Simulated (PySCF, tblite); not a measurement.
# C₄H₆O₂: protonation, part 2 of 3

tblite 0.8.0 and PySCF 2.14.0. Atoms count from 0.

## 8. Harmonic vibrations with GFN2-xTB

The job: settings as JSON, then the geometry in Å.

```
{"job": {"kind": "ir", "xc": "GFN2-xTB", "basis": "xTB"}, "charge": 1, "multiplicity": 1}
C     -2.313163     0.179242     1.065586
C     -1.389945    -0.499651     0.408649
O     -0.177126     0.135385     0.120618
C      0.783931    -0.403624    -0.504248
C      1.983007     0.421070    -0.741194
O      0.676613    -1.629022    -0.913390
H     -2.150916     1.197338     1.378021
H     -3.257677    -0.275066     1.305328
H     -1.483221    -1.518844     0.065400
H      2.255481     0.963637     0.164831
H      2.829603    -0.166052    -1.088621
H      1.757797     1.186291    -1.489485
H      1.441342    -1.996799    -1.387690
```

What it wrote:

```text
mode    cm-1     km/mol
  1     -83.1      4.88
  2      86.8      1.84
  3     185.6      5.19
  4     187.7     10.52
  5     374.6      2.81
  6     426.6      1.58
  7     543.9     50.32
  8     588.3     37.85
  9     593.7     93.10
 10     692.0      0.07
 11     843.5      0.52
 12     883.7      0.34
 13     949.5     31.22
 14     987.2     19.98
 15     995.2     96.93
 16    1005.2     34.31
 17    1075.9     94.93
 18    1096.1     67.72
 19    1254.7     13.37
 20    1327.6     48.81
 21    1353.1    224.30
 22    1377.4    182.75
 23    1382.8     43.31
 24    1435.8     95.03
 25    1515.2    500.76
 26    1651.0     16.80
 27    2975.6     24.92
 28    3023.6     23.93
 29    3056.7      3.18
 30    3096.5      1.23
 31    3116.2     22.34
 32    3159.7      8.21
 33    3397.1    229.86
ZPE 267.493  H(298)-E 288.821  G(298)-E 186.826 kJ/mol  S 342.09 J/(mol K)
```

Which atoms move in the most intense modes:

| cm⁻¹ | km/mol | atoms |
| --- | --- | --- |
| 594 | 93.1 | H12 64 %, C3 12 % |
| 995 | 96.9 | H6 45 %, H8 29 % |
| 1076 | 94.9 | C1 29 %, O2 18 %, H12 15 %, H7 10 % |
| 1353 | 224.3 | H9 39 %, H11 35 %, C4 14 % |
| 1377 | 182.8 | C3 43 %, H10 17 %, O5 14 %, H9 13 % |
| 1436 | 95.0 | H9 26 %, H10 25 %, C3 18 %, C4 15 % |
| 1515 | 500.8 | C3 66 %, O2 22 % |
| 3397 | 229.9 | H12 94 % |

## 9. Relaxing the molecule at PBE0-D3(BJ)/def2-SVP

This step treats C4H7O2+, `C=C/[O+]=C(/C)O`.

Settings changed since step 8:

```diff
@@ -1,2 +1,2 @@
-{"job": {"kind": "ir", "xc": "GFN2-xTB", "basis": "xTB"}, "charge": 1, "multiplicity": 1}
+{"job": {"xc": "PBE0", "basis": "def2-SVP", "d3": "d3bj", "grid": 1, "kind": "geom"}, "charge": 1, "multiplicity": 1}
 C     -2.313163     0.179242     1.065586
```

What it wrote:

```text
step   0  E = -306.22723581  max force = 0.012022
step   1  E = -306.22867514  max force = 0.006573
step   2  E = -306.22881504  max force = 0.002581
step   3  E = -306.22885709  max force = 0.002866
step   4  E = -306.22893271  max force = 0.001406
step   5  E = -306.22892404  max force = 0.002282
step   6  E = -306.22897329  max force = 0.000280
step   7  E = -306.22898956  max force = 0.000315
step   8  E = -306.22900376  max force = 0.000352
optimisation converged
```

Wall time 42 s (1 thread of Intel Xeon Platinum 8488C, shared host).

Relaxation path:

| step | energy from step 0 (eV) | largest force component (eV/Å) |
| --- | --- | --- |
| 0 | 0.0000 | 0.6182 |
| 1 | -0.0392 | 0.3380 |
| 2 | -0.0430 | 0.1327 |
| 3 | -0.0441 | 0.1474 |
| 4 | -0.0462 | 0.0723 |
| 5 | -0.0459 | 0.1173 |
| 6 | -0.0473 | 0.0144 |
| 7 | -0.0477 | 0.0162 |
| 8 | -0.0481 | 0.0181 |

Distances of close pairs at the start and the end, largest changes first:

| bond | before (Å) | after (Å) | change (Å) |
| --- | --- | --- | --- |
| C0–H7 | 1.075 | 1.091 | +0.016 |
| C0–H6 | 1.077 | 1.092 | +0.015 |
| C1–O2 | 1.399 | 1.411 | +0.012 |
| C4–H11 | 1.094 | 1.105 | +0.011 |
| C3–O5 | 1.296 | 1.285 | -0.011 |
| C4–H10 | 1.087 | 1.098 | +0.011 |
| C1–H8 | 1.079 | 1.090 | +0.010 |
| C4–H9 | 1.091 | 1.098 | +0.008 |

The final coordinates are the input of the step that follows.

| at the end point | value |
| --- | --- |
| point group (found at 0.08 Å tolerance) | C1 |
| rotational constants (GHz, main isotopes) | 8.962, 2.219, 1.799 |

## 10. Harmonic vibrations (C4H7O2+, C=C/[O+]=C(/C)O): PBE0-D3(BJ)/def2-SVP

The job: settings as JSON, then the geometry in Å.

```
{"job": {"xc": "PBE0", "basis": "def2-SVP", "d3": "d3bj", "grid": 2, "kind": "hessian"}, "charge": 1, "multiplicity": 1}
C     -2.252259     0.113003     1.193365
C     -1.391137    -0.529267     0.420262
O     -0.155283     0.104979     0.174567
C      0.770370    -0.375403    -0.543057
C      1.987886     0.431397    -0.740207
O      0.579682    -1.527299    -1.080605
H     -2.022235     1.090108     1.624380
H     -3.219046    -0.346797     1.406120
H     -1.514837    -1.500341    -0.058068
H      2.208226     1.000581     0.172820
H      2.848661    -0.187730    -1.024641
H      1.791730     1.161388    -1.545906
H      1.328716    -1.838764    -1.615705
```

What it wrote:

```text
coarse grid: 10856 points
cycle   1  E = -306.0600462140  dE =  1.235e+00  |g| = 7.259e-01  |ddm| = 3.641e+00
cycle   2  E = -305.9132503391  dE =  1.468e-01  |g| = 1.114e+00  |ddm| = 1.442e+00
cycle   3  E = -306.1729088830  dE = -2.597e-01  |g| = 8.501e-02  |ddm| = 8.997e-01
cycle   4  E = -306.1742513648  dE = -1.342e-03  |g| = 4.584e-02  |ddm| = 1.089e-01
cycle   5  E = -306.1746814339  dE = -4.301e-04  |g| = 1.613e-02  |ddm| = 4.542e-02
cycle   6  E = -306.1747287403  dE = -4.731e-05  |g| = 4.276e-03  |ddm| = 1.404e-02
cycle   7  E = -306.1747324063  dE = -3.666e-06  |g| = 6.858e-04  |ddm| = 3.322e-03
final grid: 104856 points
cycle   8  E = -306.2289901158  dE = -1.920e-05  |g| = 9.413e-03  |ddm| = 2.302e-02
cycle   9  E = -306.2289743438  dE =  1.577e-05  |g| = 1.330e-02  |ddm| = 1.521e-02
cycle  10  E = -306.2290077032  dE = -3.336e-05  |g| = 1.277e-03  |ddm| = 8.917e-03
cycle  11  E = -306.2290080692  dE = -3.660e-07  |g| = 2.556e-04  |ddm| = 1.166e-03
cycle  12  E = -306.2290080797  dE = -1.044e-08  |g| = 1.132e-04  |ddm| = 2.638e-04
cycle  13  E = -306.2290080820  dE = -2.350e-09  |g| = 2.863e-05  |ddm| = 8.917e-05
cycle  14  E = -306.2290080822  dE = -1.728e-10  |g| = 5.196e-06  |ddm| = 2.690e-05
cycle  15  E = -306.2290080822  dE = -7.162e-12  |g| = 1.042e-06  |ddm| = 5.865e-06
converged SCF energy = -306.2290080822

mode    cm-1
  1      12.5
  2      83.4
  3     189.3
  4     206.7
  5     400.1
  6     460.5
  7     565.1
  8     624.0
  9     643.6
 10     727.1
 11     852.8
 12     948.6
 13     979.9
 14     986.2
 15    1031.4
 16    1045.7
 17    1106.9
 18    1187.2
 19    1319.8
 20    1368.8
 21    1384.3
 22    1406.0
 23    1438.4
 24    1560.3
 25    1692.8
 26    1739.5
 27    3062.5
 28    3164.6
 29    3196.4
 30    3212.5
 31    3283.7
 32    3313.3
 33    3790.7
ZPE 281.029  H(298)-E 302.192  G(298)-E 199.126 kJ/mol  S 345.68 J/(mol K)
```

Wall time 4.1 min (1 thread of Intel Xeon Platinum 8488C, shared host); peak memory 1.7 GiB.

Zero-point energy 281.03 kJ/mol (xTB gave 267.49).

## 11. Single point (C4H7O2+, C=C/[O+]=C(/C)O): wB97X-D3(BJ)/def2-TZVP

Geometry: PBE0-D3(BJ)/def2-SVP.

Settings changed since step 10:

```diff
@@ -1,2 +1,2 @@
-{"job": {"xc": "PBE0", "basis": "def2-SVP", "d3": "d3bj", "grid": 2, "kind": "hessian"}, "charge": 1, "multiplicity": 1}
+{"job": {"kind": "sp", "xc": "wB97X", "basis": "def2-TZVP", "d3": "d3bj", "grid": 2}, "charge": 1, "multiplicity": 1}
 C     -2.252259     0.113003     1.193365
```

What it wrote:

```text
coarse grid: 10856 points
cycle   1  E = -306.8865436284  dE =  1.506e+00  |g| = 7.860e-01  |ddm| = 2.555e+00
cycle   2  E = -306.9126757660  dE = -2.613e-02  |g| = 8.058e-01  |ddm| = 8.350e-01
cycle   3  E = -307.0234238279  dE = -1.107e-01  |g| = 6.172e-02  |ddm| = 3.724e-01
cycle   4  E = -307.0242508050  dE = -8.270e-04  |g| = 2.903e-02  |ddm| = 7.406e-02
cycle   5  E = -307.0244367897  dE = -1.860e-04  |g| = 1.050e-02  |ddm| = 2.960e-02
cycle   6  E = -307.0244654013  dE = -2.861e-05  |g| = 2.661e-03  |ddm| = 9.867e-03
cycle   7  E = -307.0244686574  dE = -3.256e-06  |g| = 1.471e-03  |ddm| = 4.001e-03
final grid: 104856 points
cycle   8  E = -307.0159222979  dE = -5.027e-05  |g| = 5.103e-03  |ddm| = 3.771e-02
cycle   9  E = -307.0159229122  dE = -6.143e-07  |g| = 4.793e-03  |ddm| = 4.807e-03
cycle  10  E = -307.0159264655  dE = -3.553e-06  |g| = 4.708e-04  |ddm| = 2.121e-03
cycle  11  E = -307.0159265045  dE = -3.901e-08  |g| = 2.149e-04  |ddm| = 3.817e-04
cycle  12  E = -307.0159265157  dE = -1.116e-08  |g| = 5.597e-05  |ddm| = 1.662e-04
cycle  13  E = -307.0159265165  dE = -8.206e-10  |g| = 2.809e-05  |ddm| = 5.701e-05
converged SCF energy = -307.0159265165
```

Wall time 15 s (1 thread of Intel Xeon Platinum 8488C, shared host); peak memory 0.78 GiB.

## 12. Single point (C4H6O2): wB97X-D3(BJ)/def2-TZVP in ethanol

Geometry: PBE0-D3(BJ)/def2-SVP.

The job: settings as JSON, then the geometry in Å.

```
{"job": {"kind": "sp", "xc": "wB97X", "basis": "def2-TZVP", "d3": "d3bj", "grid": 2, "solvent": "ethanol"}, "charge": 0, "multiplicity": 1}
C     -2.300449     0.149065     1.053145
C     -1.308039    -0.443225     0.396639
O     -0.149845     0.235037     0.129732
C      0.840632    -0.409515    -0.539544
C      2.014520     0.499839    -0.730245
O      0.757197    -1.545680    -0.911090
H     -2.216662     1.183123     1.394063
H     -3.217443    -0.403362     1.258605
H     -1.323726    -1.471722     0.028213
H      2.390951     0.832004     0.248198
H      2.801553    -0.027900    -1.279159
H      1.703731     1.399670    -1.280569
```

What it wrote:

```text
final grid: 99480 points
cycle   1  E = -306.7009853544  dE = -6.431e-04  |g| = 2.583e-02  |ddm| = 1.390e-01
cycle   2  E = -306.7009947067  dE = -9.352e-06  |g| = 2.931e-02  |ddm| = 4.000e-02
cycle   3  E = -306.7011360640  dE = -1.414e-04  |g| = 3.484e-03  |ddm| = 1.572e-02
cycle   4  E = -306.7011409973  dE = -4.933e-06  |g| = 1.876e-03  |ddm| = 9.396e-03
cycle   5  E = -306.7011418718  dE = -8.745e-07  |g| = 4.253e-04  |ddm| = 2.700e-03
cycle   6  E = -306.7011419313  dE = -5.948e-08  |g| = 1.421e-04  |ddm| = 7.564e-04
cycle   7  E = -306.7011419402  dE = -8.819e-09  |g| = 4.351e-05  |ddm| = 3.300e-04
converged SCF energy = -306.7011419402
```

Run time: 13 s. Hardware: 1 thread of Intel Xeon Platinum 8488C, shared host; peak memory 0.81 GiB.

## 13. Single point (C4H7O2+, C=C/[O+]=C(/C)O): wB97X-D3(BJ)/def2-TZVP in ethanol

Geometry: PBE0-D3(BJ)/def2-SVP.

The job: settings as JSON, then the geometry in Å.

```
{"job": {"kind": "sp", "xc": "wB97X", "basis": "def2-TZVP", "d3": "d3bj", "grid": 2, "solvent": "ethanol"}, "charge": 1, "multiplicity": 1}
C     -2.252259     0.113003     1.193365
C     -1.391137    -0.529267     0.420262
O     -0.155283     0.104979     0.174567
C      0.770370    -0.375403    -0.543057
C      1.987886     0.431397    -0.740207
O      0.579682    -1.527299    -1.080605
H     -2.022235     1.090108     1.624380
H     -3.219046    -0.346797     1.406120
H     -1.514837    -1.500341    -0.058068
H      2.208226     1.000581     0.172820
H      2.848661    -0.187730    -1.024641
H      1.791730     1.161388    -1.545906
H      1.328716    -1.838764    -1.615705
```

What it wrote:

```text
final grid: 104856 points
cycle   1  E = -307.1084613985  dE = -1.469e-03  |g| = 2.664e-02  |ddm| = 1.475e-01
cycle   2  E = -307.1086367590  dE = -1.754e-04  |g| = 1.903e-02  |ddm| = 4.656e-02
cycle   3  E = -307.1087248164  dE = -8.806e-05  |g| = 5.662e-03  |ddm| = 1.294e-02
cycle   4  E = -307.1087404854  dE = -1.567e-05  |g| = 2.446e-03  |ddm| = 9.291e-03
cycle   5  E = -307.1087435050  dE = -3.020e-06  |g| = 8.191e-04  |ddm| = 3.921e-03
cycle   6  E = -307.1087438206  dE = -3.156e-07  |g| = 3.335e-04  |ddm| = 1.197e-03
cycle   7  E = -307.1087438702  dE = -4.961e-08  |g| = 1.364e-04  |ddm| = 6.038e-04
cycle   8  E = -307.1087438761  dE = -5.817e-09  |g| = 2.522e-05  |ddm| = 2.406e-04
converged SCF energy = -307.1087438761
```

It took 15 s on 1 thread of Intel Xeon Platinum 8488C, shared host; peak memory 0.82 GiB.

## 14. Geometry optimisation with GFN2-xTB

This step treats C4H7O2+, `C/C=[O+]/C(C)=O`.

The job: settings as JSON, then the geometry in Å.

```
{"job": {"kind": "relax", "xc": "GFN2-xTB", "basis": "xTB"}, "charge": 1, "multiplicity": 1}
C     -2.284200     0.142900     1.047900
C     -1.318800    -0.434600     0.373600
O     -0.132400     0.227400     0.132900
C      0.838100    -0.394900    -0.560100
C      2.011300     0.496000    -0.718900
O      0.746200    -1.547400    -0.919900
H     -2.216200     1.189000     1.383100
H     -3.206000    -0.394300     1.263600
H     -1.314700    -1.478600     0.027000
H      2.381600     0.829300     0.253500
H      2.794600    -0.031900    -1.286000
H      1.695300     1.393000    -1.280700
H     -1.985100    -0.339100     1.950900
```

What it wrote:

```text
step      E/eV     max force
  0    -536.83870    6.954
  1    -537.46823    3.170
  2    -537.72145    2.177
  3    -537.92725    2.599
  4    -538.07112    1.194
  5    -538.17388    0.591
  6    -538.20279    0.553
  7    -538.22625    0.501
  8    -538.23967    0.433
  9    -538.25157    0.346
 10    -538.26305    0.392
 11    -538.27253    0.361
 12    -538.27861    0.169
 13    -538.28280    0.224
 14    -538.28547    0.187
 15    -538.28739    0.131
 16    -538.28901    0.136
 17    -538.29067    0.162
 18    -538.29246    0.149
 19    -538.29428    0.123
 20    -538.29624    0.117
 21    -538.29850    0.149
 22    -538.30078    0.177
 23    -538.30260    0.133
 24    -538.30392    0.087
 25    -538.30508    0.090
 26    -538.30634    0.112
 27    -538.30758    0.108
 28    -538.30859    0.091
 29    -538.30952    0.080
 30    -538.31055    0.120
 31    -538.31157    0.126
 32    -538.31237    0.079
 33    -538.31287    0.050
 34    -538.31323    0.054
 35    -538.31360    0.073
 36    -538.31405    0.065
 37    -538.31454    0.054
 38    -538.31509    0.076
 39    -538.31573    0.085
 40    -538.31649    0.103
 41    -538.31730    0.087
 42    -538.31810    0.069
 43    -538.31863    0.062
 44    -538.31915    0.063
 45    -538.31965    0.057
 46    -538.32013    0.069
 47    -538.32055    0.050
 48    -538.32096    0.086
 49    -538.32136    0.063
 50    -538.32180    0.053
 51    -538.32208    0.028
 52    -538.32219    0.026
 53    -538.32228    0.024
 54    -538.32234    0.020
 55    -538.32241    0.020
 56    -538.32250    0.025
 57    -538.32265    0.032
 58    -538.32287    0.038
 59    -538.32317    0.044
 60    -538.32349    0.042
 61    -538.32376    0.046
 62    -538.32399    0.043
 63    -538.32422    0.036
 64    -538.32447    0.039
 65    -538.32474    0.045
 66    -538.32500    0.063
 67    -538.32529    0.069
 68    -538.32563    0.058
 69    -538.32610    0.052
 70    -538.32628    0.037
 71    -538.32647    0.024
 72    -538.32657    0.022
 73    -538.32665    0.019
 74    -538.32671    0.018
 75    -538.32674    0.014
 76    -538.32677    0.014
 77    -538.32679    0.009
```

Relaxation path: (not every step is listed)

| step | energy from step 0 (eV) | largest force (eV/Å) |
| --- | --- | --- |
| 0 | 0.0000 | 6.9539 |
| 1 | -0.6295 | 3.1701 |
| 2 | -0.8827 | 2.1765 |
| 3 | -1.0885 | 2.5991 |
| 4 | -1.2324 | 1.1937 |
| 5 | -1.3352 | 0.5906 |
| 6 | -1.3641 | 0.5531 |
| 7 | -1.3876 | 0.5010 |
| 8 | -1.4010 | 0.4328 |
| 14 | -1.4468 | 0.1869 |
| 20 | -1.4575 | 0.1175 |
| 26 | -1.4676 | 0.1117 |
| 32 | -1.4737 | 0.0788 |
| 38 | -1.4764 | 0.0757 |
| 44 | -1.4805 | 0.0627 |
| 50 | -1.4831 | 0.0533 |
| 56 | -1.4838 | 0.0255 |
| 62 | -1.4853 | 0.0435 |
| 68 | -1.4869 | 0.0578 |
| 72 | -1.4879 | 0.0224 |
| 73 | -1.4879 | 0.0186 |
| 74 | -1.4880 | 0.0182 |
| 75 | -1.4880 | 0.0141 |
| 76 | -1.4881 | 0.0136 |
| 77 | -1.4881 | 0.0087 |

Close pairs (by a distance rule), those that changed most:

| bond | before (Å) | after (Å) | change (Å) |
| --- | --- | --- | --- |
| O2–C3 | 1.345 | 1.600 | +0.255 |
| C1–O2 | 1.380 | 1.243 | -0.136 |
| C0–C1 | 1.312 | 1.443 | +0.132 |
| C3–O5 | 1.211 | 1.161 | -0.050 |
| C3–C4 | 1.482 | 1.447 | -0.035 |
| C0–H12 | 1.066 | 1.096 | +0.029 |
| C4–H10 | 1.102 | 1.089 | -0.013 |
| C4–H11 | 1.105 | 1.092 | -0.013 |

The next job starts from the end point, and lists it.

(Part 2 of 3 ends here.)
